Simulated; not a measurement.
# C2H4F3N: the cost of one run

Program: an electronic-structure code, Gaussian basis. Level of theory: the settings change from run to run. These are calculated values, not measurements.

### Step 1. The geometry

The geometry comes from an earlier relaxation with PBE0-D4 in a triple-zeta def2 set; it is a stationary point, not always the lowest conformer.

SMILES `CNC(F)(F)F`, 10 atoms, charge 0, spin multiplicity 1.

Atoms are counted from 1 here; the program's logs count them from 0.

Bond lengths: C1–N2 1.453 Å, C1–H7 1.096 Å, C1–H8 1.089 Å, C1–H9 1.090 Å, N2–C3 1.391 Å, N2–H10 1.010 Å, C3–F4 1.336 Å, C3–F5 1.334 Å, C3–F6 1.358 Å. Angles: N2–C1–H7 113.5°, N2–C1–H8 108.4°, N2–C1–H9 109.3°, H7–C1–H8 109.0°, H7–C1–H9 108.7°, H8–C1–H9 107.8°, C1–N2–C3 116.3°, C1–N2–H10 113.5°, C3–N2–H10 109.7°, N2–C3–F4 111.2°, N2–C3–F5 109.9°, N2–C3–F6 114.7°, F4–C3–F5 108.8°, F4–C3–F6 105.6°, F5–C3–F6 106.3°.

Geometry (Å):

```
C    -0.0098   -1.1091    0.5900
N     0.4627   -0.2078   -0.4468
C    -0.1819    1.0214   -0.5346
F    -1.4720    0.8686   -0.8461
F     0.4009    1.7742   -1.4697
F    -0.1665    1.7542    0.6088
H     0.1269   -0.7188    1.6045
H     0.5282   -2.0519    0.4971
H    -1.0687   -1.3136    0.4332
H     1.4631   -0.0683   -0.4334
```

### Step 2. r2SCAN50/aug-cc-pVDZ

Set apart from the defaults: charge +1, multiplicity 2, restricted open-shell orbitals, high accuracy.

in.yaml

```yaml
crystal:
  periodic: [false, false, false]
  atoms:
    - {symbol: C, position_ang: [-0.009812, -1.109118, 0.590017]}
    - {symbol: N, position_ang: [0.462660, -0.207833, -0.446805]}
    - {symbol: C, position_ang: [-0.181885, 1.021376, -0.534647]}
    - {symbol: F, position_ang: [-1.471982, 0.868576, -0.846061]}
    - {symbol: F, position_ang: [0.400920, 1.774189, -1.469727]}
    - {symbol: F, position_ang: [-0.166451, 1.754231, 0.608802]}
    - {symbol: H, position_ang: [0.126902, -0.718827, 1.604541]}
    - {symbol: H, position_ang: [0.528170, -2.051863, 0.497127]}
    - {symbol: H, position_ang: [-1.068664, -1.313638, 0.433168]}
    - {symbol: H, position_ang: [1.463141, -0.068295, -0.433415]}
basis:
  gaussian: {orbitals: aug-cc-pVDZ}
total_charge: 1
magnetization: {spin_polarized: false, initial_magnetization: 1}
hamiltonian: {xc: {name: r2SCAN50}}
accuracy: high
output: {forces: true}
```

The run is started by

```
> dft run in.yaml --threads 4 --pin off --events-out ev --progress --plain --max-ram 10444MiB
```

Q: Estimate wall time and peak memory on 4 threads of Intel Xeon Platinum 8259CL at 2.50GHz, shared host.

About 28 s, with a peak of 1.4 GiB.
